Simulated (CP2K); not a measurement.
# AlPH6 (SMILES [AlH3-][PH3+]): PM6

What is the vertical ionisation energy of AlPH6 at PM6? 

Program for the calculation: CP2K 2026.2.

2 further runs of the same task are left out: 2 set aside as unsound or not needed.

## Step 1: The structure to begin with

AlPH6: 8 atoms, total charge 0, spin state singlet. As SMILES, `[AlH3-][PH3+]`. The shape comes from GFN2-xTB, which is rough for such elements, and wasn't checked as a minimum.

Bond lengths: Al1–P2 2.531 Å, Al1–H3 1.568 Å, Al1–H4 1.569 Å, Al1–H5 1.568 Å, P2–H6 1.382 Å, P2–H7 1.383 Å, P2–H8 1.382 Å. Some angles: Al1–P2–H6 121.6°, Al1–P2–H7 122.7°, Al1–P2–H8 121.7°, P2–Al1–H3 96.2°, P2–Al1–H4 95.8°, P2–Al1–H5 95.7°, H6–P2–H7 94.4°, H6–P2–H8 94.6°, H7–P2–H8 94.6°, H3–Al1–H4 119.1°.

## Step 2: The energy at PM6

File molecule.xyz:

```xyz
8

Al    -0.494910     0.176720    -1.383090
P      0.354350    -0.131300     0.980840
H      0.479950    -0.854750    -2.049390
H     -1.971260    -0.256910    -1.077990
H     -0.159530     1.706380    -1.471330
H      0.878810     0.923450     1.704510
H      1.384890    -0.998040     1.296750
H     -0.472280    -0.565540     1.999720
```

File molecule.inp:

```
&GLOBAL
  PROJECT molecule
  RUN_TYPE ENERGY
  PRINT_LEVEL MEDIUM
&END GLOBAL
&FORCE_EVAL
  METHOD QS
  &DFT
    &QS
      METHOD PM6
      EPS_DEFAULT 1.0E-10
      &SE
        &COULOMB
          CUTOFF [angstrom] 50
          RC_RANGE [angstrom] 0
        &END COULOMB
        &EXCHANGE
          CUTOFF [angstrom] 50
          RC_RANGE [angstrom] 0
        &END EXCHANGE
      &END SE
    &END QS
    ! cluster boundary conditions
    &POISSON
      PERIODIC NONE
      POISSON_SOLVER ANALYTIC
    &END POISSON
    ! SCF settings
    &SCF
      SCF_GUESS ATOMIC
      EPS_SCF 1.0E-07
      MAX_SCF 30
      &OT
        MINIMIZER CG
        PRECONDITIONER FULL_ALL
      &END OT
      &OUTER_SCF
        EPS_SCF 1.0E-07
        MAX_SCF 10
      &END OUTER_SCF
    &END SCF
    &PRINT
      &MOMENTS
        PERIODIC F
        REFERENCE COM
        MAX_MOMENT 1
      &END MOMENTS
      &MO_CUBES
        NLUMO 5
        NHOMO -1
        WRITE_CUBE F
      &END MO_CUBES
      &HIRSHFELD OFF
      &END HIRSHFELD
    &END PRINT
  &END DFT
  &SUBSYS
    &CELL
      ABC 13.4 12.7 14
      PERIODIC NONE
    &END CELL
    &TOPOLOGY
      COORD_FILE_NAME molecule.xyz
      COORD_FILE_FORMAT XYZ
      &CENTER_COORDINATES
      &END CENTER_COORDINATES
    &END TOPOLOGY
  &END SUBSYS
&END FORCE_EVAL
```

Command:

```
$ OMP_NUM_THREADS=1 cp2k.psmp -i molecule.inp > molecule.out 2>&1
```

Log:

```text
CP2K| version string:                                       CP2K version 2026.2
[...]
 GLOBAL| Method name                                                        CP2K
[...]
 GLOBAL| Run type                                                         ENERGY
[...]
                             - Atoms:                                          8
[...]
                             - Spherical basis functions:                     24
[...]
 Number of electrons:                                                         14
[...]
     1 OT CG       0.15E+00    0.0     0.32255065        -6.9313658827 -6.93E+00
[...]
     9 OT CG       0.32E+00    0.0     0.00000005        -9.9824035224 -2.08E-12
  *** SCF run converged in     9 steps ***
  Core-core repulsion energy [eV]:                            443.35046667848212
  Core Hamiltonian energy [eV]:                              -417.41812648375611
  Two-electron integral energy [eV]:                         -595.13470850501653
  Electronic energy [eV]:                                    -714.98548073626444
  Total energy [eV]:                                         -271.63501405778226
  Atomic reference energy [eV]:                               275.49188175105121
  Heat of formation [kcal/mol]:                                88.94148896875116
[...]
 SE_DIPOLE| Moment [Debye]         -1.77229913       0.64026439      -4.94272861
 SE_DIPOLE| Derivative [a.u.]       0.00000000       0.00000000       0.00000000
 *** WARNING in qs_scf_post_se.F:140 :: Printing of MO cube files not ***
 *** implemented for Semi-Empirical method.                           ***
 ENERGY| Total FORCE_EVAL ( QS ) energy [hartree]             -9.982403522352822
[...]
```

It took 1.3 s on 1 thread of Intel Xeon Platinum 8488C (Sapphire Rapids), shared host; peak memory 0.19 GiB.

## Step 3: The doublet cation at the same level

molecule.xyz is that of step 2.

File molecule.inp:

```
&FORCE_EVAL
  METHOD QUICKSTEP
  &DFT
    CHARGE 1
    MULTIPLICITY 2
    SPIN_POLARIZED T
    &QS
      METHOD PM6
      EPS_DEFAULT 1.0E-10
      &SE
        &COULOMB
          CUTOFF [angstrom] 50
          RC_RANGE [angstrom] 0
        &END
        &EXCHANGE
          CUTOFF [angstrom] 50
          RC_RANGE [angstrom] 0
        &END
      &END
    &END
    &POISSON
      PERIODIC NONE
      POISSON_SOLVER ANALYTIC
    &END
    &SCF
      SCF_GUESS ATOMIC
      EPS_SCF 1.0E-07
      MAX_SCF 150
      &DIAGONALIZATION
        ALGORITHM STANDARD
      &END
      &MIXING
        METHOD DIRECT_P_MIXING
        ALPHA 0.4
      &END
    &END
    &PRINT
      &MOMENTS
        PERIODIC F
        REFERENCE COM
        MAX_MOMENT 1
      &END
      &MO ON
        ENERGIES T
        OCCUPATION_NUMBERS T
        NDIGITS 6
        &EACH
          QS_SCF 0
        &END
        ADD_LAST NUMERIC
      &END
      &HIRSHFELD OFF
      &END
    &END
  &END
  &SUBSYS
    &CELL
      ABC [angstrom] 13.4 12.7 14
      PERIODIC NONE
    &END
    &TOPOLOGY
      COORD_FILE_NAME molecule.xyz
      COORD_FILE_FORMAT XYZ
      &CENTER_COORDINATES
      &END
    &END
  &END
&END

&GLOBAL
  PROJECT_NAME molecule
  RUN_TYPE ENERGY
  PRINT_LEVEL MEDIUM
&END
```

Command:

```
$ OMP_NUM_THREADS=1 cp2k.psmp -i molecule.inp -o molecule.out
```

Log:

```text
CP2K| version string:                                       CP2K version 2026.2
[...]
 GLOBAL| Method name                                                        CP2K
[...]
 GLOBAL| Run type                                                         ENERGY
[...]
                             - Atoms:                                          8
[...]
                             - Spherical basis functions:                     24
[...]
 Number of electrons:                                                          7
[...]
     1 P_Mix/Diag. 0.40E+00    0.0     0.39863925        -7.7103561917 -7.71E+00
[...]
    44 DIIS/Diag.  0.56E-07    0.0     0.00000009        -9.5963905238 -1.05E-13
  *** SCF run converged in    44 steps ***
  Core-core repulsion energy [eV]:                            443.35046667848212
  Core Hamiltonian energy [eV]:                              -399.44063183101372
  Two-electron integral energy [eV]:                         -610.08180205530800
  Electronic energy [eV]:                                    -704.48153285866772
  Total energy [eV]:                                         -261.13106618018560
  Atomic reference energy [eV]:                               275.49188175105121
  Heat of formation [kcal/mol]:                               331.16830061542925
[...]
 SE_DIPOLE| Moment [Debye]         -0.33459734      -2.24449642       0.33482219
 SE_DIPOLE| Derivative [a.u.]       0.00000000       0.00000000       0.00000000
 ENERGY| Total FORCE_EVAL ( QS ) energy [hartree]             -9.596390523786933
[...]
```

It took 1.1 s on 1 thread of Intel Xeon Platinum 8488C (Sapphire Rapids), shared host; peak memory 0.19 GiB.

## Step 4: What came out

Level: PM6.

```
                                          quantity           value
                       singlet AlPH6: total energy     -9.98240 Eh
                      singlet AlPH6: dipole moment          5.29 D
                  singlet AlPH6: heat of formation   88.9 kcal/mol
                      doublet cation: total energy     -9.59639 Eh
doublet cation: HOMO energy (highest over α and β)       -16.22 eV
                 doublet cation: heat of formation  331.2 kcal/mol
vertical ionisation energy (to the doublet cation)       10.504 eV
```

In words: Removing an electron at fixed nuclei costs 10.50 eV (1013 kJ/mol).
